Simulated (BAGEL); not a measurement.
# C3H4FN (SMILES N#CCCF): RI-MP2/def2-SVP (density fitting with qzvpp-jkfit)

What is the energy change on altering one bond length of C3H4FN at RI-MP2/def2-SVP (density fitting with qzvpp-jkfit)? 

The calculation is run with BAGEL 1.2.2.

25 further runs of the same task are left out: 2 that didn't finish, 23 set aside as unsound or not needed.

**1. The molecule**

C3H4FN: 9 atoms, total charge 0, spin state singlet. SMILES: `N#CCCF`. Geometry: relaxed at GFN2-xTB. This is one conformer, not always the lowest.

Bond lengths: N1–C2 1.142 Å, C2–C3 1.440 Å, C3–C4 1.530 Å, C4–F5 1.370 Å, C3–H6 1.094 Å, C3–H7 1.094 Å, C4–H8 1.095 Å, C4–H9 1.095 Å. Some angles: N1–C2–C3 179.7°, C2–C3–C4 110.7°, C3–C4–F5 109.4°, C2–C3–H6 109.1°, C2–C3–H7 109.1°, C4–C3–H6 109.7°, C4–C3–H7 109.7°, C3–C4–H8 111.5°, C3–C4–H9 111.5°, F5–C4–H8 107.1°.

**2. The energy at RI-MP2/def2-SVP (density fitting with qzvpp-jkfit)**

The input, input.json:

```json
{ "bagel" : [

{
  "title" : "molecule",
  "basis" : "svp",
  "df_basis" : "qzvpp-jkfit",
  "angstrom" : "true",
  "geometry" : [
    { "atom" : "N", "xyz" : [      -1.148140,       1.962970,       1.293650 ] },
    { "atom" : "C", "xyz" : [      -0.476170,       1.103940,       0.954330 ] },
    { "atom" : "C", "xyz" : [       0.368960,       0.021630,       0.519890 ] },
    { "atom" : "C", "xyz" : [      -0.085650,      -0.507720,      -0.841540 ] },
    { "atom" : "F", "xyz" : [       0.736810,      -1.532580,      -1.227670 ] },
    { "atom" : "H", "xyz" : [       1.400560,       0.379370,       0.451330 ] },
    { "atom" : "H", "xyz" : [       0.328700,      -0.782560,       1.260780 ] },
    { "atom" : "H", "xyz" : [      -1.103020,      -0.910350,      -0.796110 ] },
    { "atom" : "H", "xyz" : [      -0.022050,       0.265290,      -1.614670 ] }
  ]
},

{ "title" : "hf" },

{ "title" : "mp2", "ncore" : 5 }

]}
```

The run is started by

```sh
$ BAGEL_NUM_THREADS=1 BAGEL input.json > input.out
```

The log of the run:

```text
* using 1 threads per process

  ===============================================================
  ===============================================================

  *** Geometry ***

  { "atom" : "N", "xyz" : [     -2.169670,      3.709476,      2.444644 ] },
  { "atom" : "C", "xyz" : [     -0.899831,      2.086144,      1.803422 ] },
  { "atom" : "C", "xyz" : [      0.697233,      0.040875,      0.982450 ] },
  { "atom" : "C", "xyz" : [     -0.161855,     -0.959452,     -1.590280 ] },
  { "atom" : "F", "xyz" : [      1.392369,     -2.896156,     -2.319960 ] },
  { "atom" : "H", "xyz" : [      2.646675,      0.716905,      0.852890 ] },
  { "atom" : "H", "xyz" : [      0.621153,     -1.478824,      2.382529 ] },
  { "atom" : "H", "xyz" : [     -2.084406,     -1.720312,     -1.504430 ] },
  { "atom" : "H", "xyz" : [     -0.041668,      0.501325,     -3.051284 ] },

  Number of auxiliary basis functions:      451

  Since a DF basis is specified, we compute 2- and 3-index integrals:
    o Being stored without compression. Storage requirement is 0.029 GB

  Number of basis functions:       90
  Number of electrons      :       38

    * METHOD: MOLECULE                             0.21

  *** RHF ***

  === Nuclear Repulsion ===
   152.9597143854

      * DIIS with orbital gradients will be used.

  === RHF iteration (svp) ===
      0       -269.39981606          0.01633574           0.05
      1       -269.51734557          0.01247839           0.06
      2       -269.59390967          0.00222031           0.06
      3       -269.59693183          0.00088687           0.06
      4       -269.59740025          0.00017649           0.06
      5       -269.59742576          0.00007007           0.05
      6       -269.59742976          0.00001922           0.06
      7       -269.59743017          0.00000664           0.06
      8       -269.59743020          0.00000343           0.05
      9       -269.59743020          0.00000110           0.05
     10       -269.59743021          0.00000060           0.05
     11       -269.59743021          0.00000031           0.05
     12       -269.59743021          0.00000015           0.05
     13       -269.59743021          0.00000005           0.05
     14       -269.59743021          0.00000002           0.05
     15       -269.59743021          0.00000001           0.05
     16       -269.59743021          0.00000000           0.05
    * SCF iteration converged.

    * Permanent dipole moment:
           (   -0.428765,     0.569722,     0.245186) a.u.

    * METHOD: HF                                   1.07

  *** RHF ***

  === Nuclear Repulsion ===
   152.9597143854

      * DIIS with orbital gradients will be used.

  === RHF iteration (svp) ===
      0       -269.59743021          0.00000000           0.05
    * SCF iteration converged.

    * Permanent dipole moment:
           (   -0.428764,     0.569721,     0.245186) a.u.

  === DF-MP2 calculation ===

    * freezing 5 orbitals
    * 3-index integral transformation done
    * assembly done

      MP2 correlation energy:   -0.7350977285      0.05

      MP2 total energy:       -270.3325279350

    * METHOD: MP2                                  0.17

  ===============================================================
```

Wall time 1.6 s (1 thread of Arm Neoverse V1, shared host); peak memory 0.12 GiB.

**3. The distorted shape**

The input, input.json:

```json
{ "bagel": [

{
  "title": "molecule",
  "basis": "svp",
  "df_basis": "qzvpp-jkfit",
  "angstrom": true,
  "geometry": [
    { "atom": "N", "xyz": [   -1.271527,    2.116722,    1.351578 ] },
    { "atom": "C", "xyz": [   -0.599557,    1.257692,    1.012258 ] },
    { "atom": "C", "xyz": [    0.245573,    0.175382,    0.577818 ] },
    { "atom": "C", "xyz": [   -0.209037,   -0.353968,   -0.783612 ] },
    { "atom": "F", "xyz": [    0.736810,   -1.532580,   -1.227670 ] },
    { "atom": "H", "xyz": [    1.277173,    0.533122,    0.509258 ] },
    { "atom": "H", "xyz": [    0.205313,   -0.628808,    1.318708 ] },
    { "atom": "H", "xyz": [   -1.226407,   -0.756598,   -0.738182 ] },
    { "atom": "H", "xyz": [   -0.145437,    0.419042,   -1.556742 ] }
  ]
},
{
  "title": "hf"
},
{
  "title": "mp2",
  "ncore": 5
}

]}
```

The run is started by

```sh
$ BAGEL_NUM_THREADS=1 BAGEL input.json > input.out
```

The log of the run:

```text
* using 1 threads per process

  ===============================================================
  ===============================================================

  *** Geometry ***

  { "atom" : "N", "xyz" : [     -2.402838,      4.000025,      2.554112 ] },
  { "atom" : "C", "xyz" : [     -1.132999,      2.376693,      1.912890 ] },
  { "atom" : "C", "xyz" : [      0.464066,      0.331424,      1.091918 ] },
  { "atom" : "C", "xyz" : [     -0.395023,     -0.668903,     -1.480812 ] },
  { "atom" : "F", "xyz" : [      1.392369,     -2.896156,     -2.319960 ] },
  { "atom" : "H", "xyz" : [      2.413507,      1.007455,      0.962358 ] },
  { "atom" : "H", "xyz" : [      0.387985,     -1.188275,      2.491997 ] },
  { "atom" : "H", "xyz" : [     -2.317573,     -1.429763,     -1.394962 ] },
  { "atom" : "H", "xyz" : [     -0.274836,      0.791875,     -2.941816 ] },

  Number of auxiliary basis functions:      451

  Since a DF basis is specified, we compute 2- and 3-index integrals:
    o Being stored without compression. Storage requirement is 0.029 GB

  Number of basis functions:       90
  Number of electrons      :       38

    * METHOD: MOLECULE                             0.21

  *** RHF ***

  === Nuclear Repulsion ===
   148.2227129182

      * DIIS with orbital gradients will be used.

  === RHF iteration (svp) ===
      0       -269.34701431          0.01755435           0.06
      1       -269.46699539          0.01410760           0.06
      2       -269.56863411          0.00216240           0.06
      3       -269.57177173          0.00090297           0.06
      4       -269.57225118          0.00021343           0.06
      5       -269.57228749          0.00008300           0.06
      6       -269.57229348          0.00002362           0.06
      7       -269.57229418          0.00000812           0.06
      8       -269.57229423          0.00000466           0.06
      9       -269.57229424          0.00000137           0.05
     10       -269.57229424          0.00000070           0.06
     11       -269.57229424          0.00000034           0.06
     12       -269.57229424          0.00000018           0.06
     13       -269.57229424          0.00000008           0.06
     14       -269.57229424          0.00000004           0.06
     15       -269.57229424          0.00000002           0.06
     16       -269.57229424          0.00000001           0.06
    * SCF iteration converged.

    * Permanent dipole moment:
           (   -0.197878,     0.247855,     0.087873) a.u.

    * METHOD: HF                                   1.11

  *** RHF ***

  === Nuclear Repulsion ===
   148.2227129182

      * DIIS with orbital gradients will be used.

  === RHF iteration (svp) ===
      0       -269.57229424          0.00000000           0.05
    * SCF iteration converged.

    * Permanent dipole moment:
           (   -0.197878,     0.247855,     0.087873) a.u.

  === DF-MP2 calculation ===

    * freezing 5 orbitals
    * 3-index integral transformation done
    * assembly done

      MP2 correlation energy:   -0.7418738932      0.05

      MP2 total energy:       -270.3141681371

    * METHOD: MP2                                  0.18

  ===============================================================
```

Run time: 1.6 s. Hardware: 1 thread of Arm Neoverse V1, shared host; peak memory 0.12 GiB.

**4. Outcome**

At RI-MP2/def2-SVP (density fitting with qzvpp-jkfit), 5 core orbitals frozen:

| quantity | value |
| --- | --- |
| first shape: total energy | -270.33253 Eh |
| first shape: correlation energy (5 core orbitals frozen) | -735.1 mEh |
| distorted shape: total energy | -270.31417 Eh |
| distorted shape: correlation energy (5 core orbitals frozen) | -741.9 mEh |
| energy change with the C4–F5 bond stretched from 1.370 to 1.575 Å | 0.500 eV |

What this shows: With the C4–F5 bond stretched from 1.370 to 1.575 Å the energy rises by 0.50 eV (48.2 kJ/mol). The first shape isn't relaxed at this level, so the change isn't measured from a minimum.
